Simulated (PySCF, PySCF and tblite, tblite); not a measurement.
# C₂H₂O₂: conformers and averaged spectra, part 2 of 2

PySCF and tblite. Atoms count from 0.

### Step 14. Single-point energy, conformer 1: PBE0/def2-TZVP in acetone

Job settings and geometry (Å):

```
{"job": {"xc": "PBE0", "basis": "def2-TZVP", "solvent": "acetone", "kind": "sp"}, "charge": 0, "multiplicity": 1}
O      1.269503     0.206131     1.146982
C      0.755852     0.011529     0.080633
C     -0.754786    -0.008900    -0.088163
O     -1.268442    -0.214369    -1.152485
H      1.326812    -0.169234    -0.863917
H     -1.325781     0.181171     0.854527
```

What it wrote:

```text
coarse grid: 5584 points
cycle   1  E = -227.4964517948  dE =  6.638e-01  |g| = 9.613e-01  |ddm| = 2.022e+00
cycle   2  E = -226.9115140295  dE =  5.849e-01  |g| = 2.024e+00  |ddm| = 1.609e+00
cycle   3  E = -227.6714807625  dE = -7.600e-01  |g| = 5.487e-02  |ddm| = 1.160e+00
cycle   4  E = -227.6719252360  dE = -4.445e-04  |g| = 3.358e-02  |ddm| = 8.724e-02
cycle   5  E = -227.6721803732  dE = -2.551e-04  |g| = 5.401e-03  |ddm| = 2.439e-02
cycle   6  E = -227.6721853088  dE = -4.936e-06  |g| = 1.144e-03  |ddm| = 4.204e-03
final grid: 55576 points
cycle   7  E = -227.6689539653  dE = -2.542e-06  |g| = 1.256e-02  |ddm| = 2.881e-02
cycle   8  E = -227.6688700804  dE =  8.388e-05  |g| = 2.498e-02  |ddm| = 1.666e-02
cycle   9  E = -227.6689815316  dE = -1.115e-04  |g| = 2.994e-04  |ddm| = 1.147e-02
cycle  10  E = -227.6689815458  dE = -1.427e-08  |g| = 1.028e-04  |ddm| = 2.628e-04
cycle  11  E = -227.6689815483  dE = -2.433e-09  |g| = 1.123e-05  |ddm| = 9.715e-05
cycle  12  E = -227.6689815483  dE = -2.882e-11  |g| = 1.803e-06  |ddm| = 9.534e-06
converged SCF energy = -227.6689815483
```

Wall time 2.3 s (1 thread of Arm Neoverse V2, shared host); peak memory 0.51 GiB.

Key values: HOMO -7.67 eV, LUMO -2.93 eV; dipole 0.03 D.

### Step 15. Averages: properties at PBE0/pcSseg-1 in acetone

Job settings and geometry (Å):

```
{"job": {"study": "conf", "smiles": "O=CC=O", "search": {"seed": 4753, "n_embed": 90, "ff_keep": 14, "window": 4.0, "nmax": 5, "temps": [180, 230, 298.15, 330, 400], "t_ref": 298.15, "order": 0.0005, "geom": true}, "level": {"nmr": {"xc": "PBE0", "basis": "pcSseg-1", "solvent": "acetone"}, "sp": {"xc": "PBE0", "basis": "def2-TZVP", "solvent": "acetone"}}, "kind": "conf"}, "charge": 0, "multiplicity": 1}
O      1.269503     0.206131     1.146982
C      0.755852     0.011529     0.080633
C     -0.754786    -0.008900    -0.088163
O     -1.268442    -0.214369    -1.152485
H      1.326812    -0.169234    -0.863917
H     -1.325781     0.181171     0.854527
```

What it wrote:

```text
conformer  sym    E(xTB)   E(DFT)   G(298.15 K)  weight  dipole/D
    1     C2h     0.000    0.000    0.000   1.0000    0.026

mean shielding (ppm) by class
class atoms           180 K      230 K   298.15 K      330 K      400 K
  0 O  0,3          -372.86    -372.86    -372.86    -372.86    -372.86
  1 C  1,2          -13.673    -13.673    -13.673    -13.673    -13.673
  2 H  4,5            22.15      22.15      22.15      22.15      22.15
```

Against the first level, at 298 K (shifts, ppm; largest changes first):

```tsv
atoms	PBE0/pcSseg-1	PBE0/pcSseg-1 in acetone	change
O0, O3	749.8	715.6	-34.2
C1, C2	194.5	199.1	+4.6
H4, H5	9.06	9.09	+0.03
```

Weights: from PBE0/def2-TZVP energies 1: 100 %; from PBE0/def2-TZVP in acetone energies 1: 100 % (with a dispersion term where the level has one and the same thermal terms, so they don't follow from the SCF energies alone).

### Step 16. Shieldings, conformer 1: PBE0/pcSseg-1 in water

Changed since step 14:

```diff
@@ -1,2 +1,2 @@
-{"job": {"xc": "PBE0", "basis": "def2-TZVP", "solvent": "acetone", "kind": "sp"}, "charge": 0, "multiplicity": 1}
+{"job": {"xc": "PBE0", "basis": "pcSseg-1", "solvent": "water", "kind": "nmr", "pop": false}, "charge": 0, "multiplicity": 1}
 O      1.269503     0.206131     1.146982
```

What it wrote:

```text
coarse grid: 5584 points
cycle   1  E = -227.3416782302  dE =  6.606e-01  |g| = 9.454e-01  |ddm| = 2.203e+00
cycle   2  E = -226.8011355220  dE =  5.405e-01  |g| = 1.950e+00  |ddm| = 1.725e+00
cycle   3  E = -227.5120636721  dE = -7.109e-01  |g| = 5.214e-02  |ddm| = 1.233e+00
cycle   4  E = -227.5124967638  dE = -4.331e-04  |g| = 2.991e-02  |ddm| = 7.510e-02
cycle   5  E = -227.5127042804  dE = -2.075e-04  |g| = 5.017e-03  |ddm| = 2.299e-02
cycle   6  E = -227.5127085186  dE = -4.238e-06  |g| = 1.074e-03  |ddm| = 3.746e-03
final grid: 55576 points
cycle   7  E = -227.5574570145  dE =  1.265e-05  |g| = 1.357e-02  |ddm| = 1.275e-02
cycle   8  E = -227.5573616711  dE =  9.534e-05  |g| = 2.666e-02  |ddm| = 2.055e-02
cycle   9  E = -227.5574898710  dE = -1.282e-04  |g| = 1.422e-04  |ddm| = 1.390e-02
cycle  10  E = -227.5574898751  dE = -4.041e-09  |g| = 3.991e-05  |ddm| = 1.146e-04
cycle  11  E = -227.5574898754  dE = -3.214e-10  |g| = 1.169e-05  |ddm| = 4.152e-05
converged SCF energy = -227.5574898754

GIAO shielding tensors (ppm)
atom      isotropic    diamagn.    paramagn.     s11        s22        s33       span
  0 O     -370.266     399.307    -769.573  -1004.173   -484.363    377.738   1381.911
  1 C      -13.874     250.559    -264.433   -106.860    -12.164     77.403    184.263
  2 C      -13.880     250.573    -264.454   -106.875    -12.180     77.413    184.287
  3 O     -370.323     399.291    -769.614  -1004.269   -484.442    377.743   1382.011
  4 H       22.147      27.673      -5.526     21.336     21.698     23.407      2.072
  5 H       22.147      27.681      -5.534     21.335     21.698     23.407      2.073
```

Run time: 2.1 s. Hardware: 1 thread of Arm Neoverse V2, shared host; peak memory 0.37 GiB.

In short: HOMO -7.63 eV, LUMO -2.87 eV; dipole 0.03 D.

### Step 17. Single-point energy, conformer 1: PBE0/def2-TZVP in water

Job settings and geometry (Å):

```
{"job": {"xc": "PBE0", "basis": "def2-TZVP", "solvent": "water", "kind": "sp"}, "charge": 0, "multiplicity": 1}
O      1.269503     0.206131     1.146982
C      0.755852     0.011529     0.080633
C     -0.754786    -0.008900    -0.088163
O     -1.268442    -0.214369    -1.152485
H      1.326812    -0.169234    -0.863917
H     -1.325781     0.181171     0.854527
```

What it wrote:

```text
coarse grid: 5584 points
cycle   1  E = -227.4978479234  dE =  6.624e-01  |g| = 9.595e-01  |ddm| = 2.022e+00
cycle   2  E = -226.9205301237  dE =  5.773e-01  |g| = 2.013e+00  |ddm| = 1.597e+00
cycle   3  E = -227.6719639983  dE = -7.514e-01  |g| = 5.427e-02  |ddm| = 1.152e+00
cycle   4  E = -227.6724027730  dE = -4.388e-04  |g| = 3.319e-02  |ddm| = 8.633e-02
cycle   5  E = -227.6726521366  dE = -2.494e-04  |g| = 5.322e-03  |ddm| = 2.408e-02
cycle   6  E = -227.6726569266  dE = -4.790e-06  |g| = 1.129e-03  |ddm| = 4.159e-03
final grid: 55576 points
cycle   7  E = -227.6694248553  dE = -2.730e-06  |g| = 1.251e-02  |ddm| = 2.879e-02
cycle   8  E = -227.6693422745  dE =  8.258e-05  |g| = 2.482e-02  |ddm| = 1.657e-02
cycle   9  E = -227.6694522086  dE = -1.099e-04  |g| = 2.966e-04  |ddm| = 1.139e-02
cycle  10  E = -227.6694522226  dE = -1.395e-08  |g| = 1.034e-04  |ddm| = 2.634e-04
cycle  11  E = -227.6694522250  dE = -2.465e-09  |g| = 1.114e-05  |ddm| = 9.728e-05
cycle  12  E = -227.6694522251  dE = -2.797e-11  |g| = 1.823e-06  |ddm| = 9.555e-06
converged SCF energy = -227.6694522251
```

Run time: 2.4 s. Hardware: 1 thread of Arm Neoverse V2, shared host; peak memory 0.51 GiB.

This run: HOMO -7.66 eV, LUMO -2.91 eV; dipole 0.03 D.

### Step 18. Averages: properties at PBE0/pcSseg-1 in water

Job settings and geometry (Å):

```
{"job": {"study": "conf", "smiles": "O=CC=O", "search": {"seed": 4753, "n_embed": 90, "ff_keep": 14, "window": 4.0, "nmax": 5, "temps": [180, 230, 298.15, 330, 400], "t_ref": 298.15, "order": 0.0005, "geom": true}, "level": {"nmr": {"xc": "PBE0", "basis": "pcSseg-1", "solvent": "water"}, "sp": {"xc": "PBE0", "basis": "def2-TZVP", "solvent": "water"}}, "kind": "conf"}, "charge": 0, "multiplicity": 1}
O      1.269503     0.206131     1.146982
C      0.755852     0.011529     0.080633
C     -0.754786    -0.008900    -0.088163
O     -1.268442    -0.214369    -1.152485
H      1.326812    -0.169234    -0.863917
H     -1.325781     0.181171     0.854527
```

What it wrote:

```text
conformer  sym    E(xTB)   E(DFT)   G(298.15 K)  weight  dipole/D
    1     C2h     0.000    0.000    0.000   1.0000    0.026

mean shielding (ppm) by class
class atoms           180 K      230 K   298.15 K      330 K      400 K
  0 O  0,3         -370.294   -370.294   -370.294   -370.294   -370.294
  1 C  1,2          -13.877    -13.877    -13.877    -13.877    -13.877
  2 H  4,5           22.147     22.147     22.147     22.147     22.147
```

Against the first level, at 298 K (shifts, ppm; largest changes first):

```tsv
atoms	PBE0/pcSseg-1	PBE0/pcSseg-1 in water	change
O0, O3	749.8	713.5	-36.4
C1, C2	194.5	199.4	+4.9
H4, H5	9.06	9.09	+0.03
```

Weights: from PBE0/def2-TZVP energies 1: 100 %; from PBE0/def2-TZVP in water energies 1: 100 % (with a dispersion term where the level has one and the same thermal terms, so they don't follow from the SCF energies alone).

### Step 19. Summary of results

The summary covers parts 1 to 2.

| quantity | value |
| --- | --- |
| conformers | 1; the first in weight is no. 1 (C2h), 100 % at 298 K |
| root-mean-square dipole | 0.02 D |
| averaged 13C shifts (PBE0/pcSseg-1) | 194.5 ppm |
| averaged 1H shifts (PBE0/pcSseg-1) | 9.06 ppm |

The search found one conformer in the window, so the averages are its own values. Between PBE0/pcSseg-1 and PBE0/pcSseg-1 in cyclohexane, O0 changes most, by 14.0 ppm. Between PBE0/pcSseg-1 and PBE0/pcSseg-1 in chloroform, O0 changes most, by 25.6 ppm. Going from PBE0/pcSseg-1 to PBE0/pcSseg-1 in acetone moves O0 most, by 34.2 ppm. Going from PBE0/pcSseg-1 to PBE0/pcSseg-1 in water moves O0 most, by 36.4 ppm.
